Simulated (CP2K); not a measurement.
# DFTB2 run of CH3NO (SMILES C=NO)

Aim: the energy change on altering one bond length of CH3NO at DFTB2, from 2 runs. 

The calculation is run with CP2K 2026.2.

5 further runs of the same task are left out: 3 that didn't finish, 2 set aside as unsound or not needed.

## (1) The molecule

The species is CH3NO (6 atoms), meant as a singlet with charge 0. SMILES: `C=NO`. Geometry: relaxed at PBE0-D4/def2-TZVP. This is one conformer, not always the lowest.

Bond lengths: C1–N2 1.263 Å, N2–O3 1.378 Å, C1–H4 1.083 Å, C1–H5 1.089 Å, O3–H6 0.961 Å. Angles: C1–N2–O3 112.0°, N2–C1–H4 116.5°, N2–C1–H5 122.7°, N2–O3–H6 103.2°, H4–C1–H5 120.7°.

## (2) A single-point energy at DFTB2

molecule.xyz reads:

```xyz
6

C     -0.641460     0.275060    -0.529500
N     -0.060370    -0.588400     0.185960
O      1.092090    -0.094130     0.757850
H     -1.557810    -0.036720    -1.015390
H     -0.256650     1.285210    -0.662960
H      1.424190    -0.841030     1.264030
```

job.inp reads:

```
&GLOBAL
 PROJECT_NAME job
 RUN_TYPE ENERGY
 PRINT_LEVEL MEDIUM
&END GLOBAL

&FORCE_EVAL
 METHOD QS
 &DFT
  &QS
   METHOD DFTB
   EPS_DEFAULT 1.0E-10
   &DFTB
    SELF_CONSISTENT T
    &PARAMETER
     PARAM_FILE_PATH DFTB/scc
     PARAM_FILE_NAME scc_parameter
     UFF_FORCE_FIELD uff_table
    &END PARAMETER
   &END DFTB
  &END QS
  &POISSON
   PERIODIC NONE
   POISSON_SOLVER ANALYTIC
  &END POISSON
  &SCF
   SCF_GUESS ATOMIC
   EPS_SCF 1.0E-06
   MAX_SCF 100
   ADDED_MOS 2
   &DIAGONALIZATION
    ALGORITHM STANDARD
   &END DIAGONALIZATION
   &MIXING
    METHOD DIRECT_P_MIXING
    ALPHA 0.4
   &END MIXING
   &SMEAR ON
    METHOD FERMI_DIRAC
    ELECTRONIC_TEMPERATURE [K] 300
   &END SMEAR
  &END SCF
  &PRINT
   &MOMENTS
    PERIODIC F
    REFERENCE COM
    MAX_MOMENT 1
   &END MOMENTS
   &MO ON
    ENERGIES T
    OCCUPATION_NUMBERS T
    NDIGITS 6
    &EACH
     QS_SCF 0
    &END EACH
    ADD_LAST NUMERIC
   &END MO
   &HIRSHFELD OFF
   &END HIRSHFELD
  &END PRINT
 &END DFT
 &SUBSYS
  &CELL
   ABC 13 12.1 12.3
   PERIODIC NONE
  &END CELL
  &TOPOLOGY
   COORD_FILE_NAME molecule.xyz
   COORD_FILE_FORMAT XYZ
   &CENTER_COORDINATES
   &END CENTER_COORDINATES
  &END TOPOLOGY
 &END SUBSYS
&END FORCE_EVAL
```

Started as:

```
$ OMP_NUM_THREADS=1 cp2k.psmp -i job.inp -o job.out
```

Log:

```text
CP2K| version string:                                       CP2K version 2026.2
[...]
 GLOBAL| Method name                                                        CP2K
[...]
 GLOBAL| Run type                                                         ENERGY
[...]
                             - Atoms:                                          6
[...]
                             - Spherical basis functions:                     15
[...]
 Number of electrons:                                                         18
[...]
     1 P_Mix/Diag. 0.40E+00    0.0     1.13364968        -6.9726763365 -6.97E+00
[...]
    10 DIIS/Diag.  0.54E-06    0.0     0.00000051        -8.4783135518 -2.11E-09
  *** SCF run converged in    10 steps ***
[...]
  Fermi energy:                                                -0.05830928757758
[...]
 TB_DIPOLE| Moment [Debye]          0.14630834      -0.56388821       0.31314923
 TB_DIPOLE| Derivative [a.u.]       0.00000000       0.00000000       0.00000000
[...]
 ENERGY| Total FORCE_EVAL ( QS ) energy [hartree]             -8.478313551764906
[...]
```

Run time: 0.37 s. Hardware: 1 thread of Arm Neoverse V1, shared host; peak memory 0.19 GiB.

## (3) The distorted shape

molecule.xyz reads:

```xyz
6

C     -0.183261     0.430958    -0.286543
N      0.397829    -0.432502     0.428917
O      1.550289     0.061768     1.000807
H     -1.557810    -0.036720    -1.015390
H      0.201549     1.441108    -0.420003
H      1.882389    -0.685132     1.506987
```

molecule.inp reads:

```
&FORCE_EVAL
  METHOD QUICKSTEP
  &DFT
    &QS
      METHOD DFTB
      EPS_DEFAULT 1.0E-10
      &DFTB
        SELF_CONSISTENT T
        &PARAMETER
          PARAM_FILE_PATH DFTB/scc
          PARAM_FILE_NAME scc_parameter
          UFF_FORCE_FIELD uff_table
        &END PARAMETER
      &END DFTB
    &END QS
    &POISSON
      PERIODIC NONE
      POISSON_SOLVER ANALYTIC
    &END POISSON
    &SCF
      SCF_GUESS ATOMIC
      EPS_SCF 1.0E-06
      MAX_SCF 100
      ADDED_MOS 2
      &DIAGONALIZATION
        ALGORITHM STANDARD
      &END DIAGONALIZATION
      &MIXING
        METHOD DIRECT_P_MIXING
        ALPHA 0.4
      &END MIXING
      &SMEAR ON
        METHOD FERMI_DIRAC
        ELECTRONIC_TEMPERATURE [K] 300
      &END SMEAR
    &END SCF
    &PRINT
      &MOMENTS
        PERIODIC F
        REFERENCE COM
        MAX_MOMENT 1
      &END MOMENTS
      &MO ON
        ENERGIES T
        OCCUPATION_NUMBERS T
        NDIGITS 6
        &EACH
          QS_SCF 0
        &END EACH
        ADD_LAST NUMERIC
      &END MO
      &HIRSHFELD OFF
      &END HIRSHFELD
    &END PRINT
  &END DFT
  &SUBSYS
    &CELL
      ABC 13.4 12.1 12.5
      PERIODIC NONE
    &END CELL
    &TOPOLOGY
      COORD_FILE_NAME molecule.xyz
      COORD_FILE_FORMAT XYZ
      &CENTER_COORDINATES
      &END CENTER_COORDINATES
    &END TOPOLOGY
  &END SUBSYS
&END FORCE_EVAL

&GLOBAL
  PROJECT_NAME molecule
  RUN_TYPE ENERGY
  PRINT_LEVEL MEDIUM
&END GLOBAL
```

Started as:

```
$ OMP_NUM_THREADS=1 cp2k.psmp -i molecule.inp -o molecule.out
```

Log:

```text
CP2K| version string:                                       CP2K version 2026.2
[...]
 GLOBAL| Method name                                                        CP2K
[...]
 GLOBAL| Run type                                                         ENERGY
[...]
                             - Atoms:                                          6
[...]
                             - Spherical basis functions:                     15
[...]
 Number of electrons:                                                         18
[...]
     1 P_Mix/Diag. 0.40E+00    0.0     1.02130228        -6.9829584389 -6.98E+00
[...]
    10 DIIS/Diag.  0.14E-06    0.0     0.00000012        -8.4060510655 -9.68E-11
  *** SCF run converged in    10 steps ***
[...]
  Fermi energy:                                                -0.08654627443713
[...]
 TB_DIPOLE| Moment [Debye]          0.81069191      -0.33011256       0.66246999
 TB_DIPOLE| Derivative [a.u.]       0.00000000       0.00000000       0.00000000
[...]
 ENERGY| Total FORCE_EVAL ( QS ) energy [hartree]             -8.406051065516085
[...]
```

Run time: 0.34 s. Hardware: 1 thread of Arm Neoverse V1, shared host; peak memory 0.19 GiB.

## (4) What came out

At DFTB2:

```
                                                         quantity        value
                                        first shape: total energy  -8.47831 Eh
           first shape: dipole moment (from atomic charges alone)       0.66 D
                                         first shape: HOMO energy     -6.29 eV
                                         first shape: LUMO energy     -0.69 eV
                                       first shape: HOMO–LUMO gap      5.60 eV
                                    distorted shape: total energy  -8.40605 Eh
       distorted shape: dipole moment (from atomic charges alone)       1.10 D
                                     distorted shape: HOMO energy     -6.49 eV
                                     distorted shape: LUMO energy     -1.46 eV
                                   distorted shape: HOMO–LUMO gap      5.03 eV
energy change with the C1–H4 bond stretched from 1.083 to 1.625 Å     1.966 eV
```

What this shows: One bond (distorted shape) is far stretched, which a spin-restricted single reference describes badly. With the C1–H4 bond stretched from 1.083 to 1.625 Å the energy rises by 1.97 eV (45 kcal/mol). The first shape isn't relaxed at this level, so the change isn't measured from a minimum. A restricted reference can't describe the breaking bond well at this length. The dipole (first shape) comes from point charges on the atoms alone, without atomic dipoles, so it is partial. The dipole (distorted shape) comes from point charges on the atoms alone, without atomic dipoles, so it is partial.
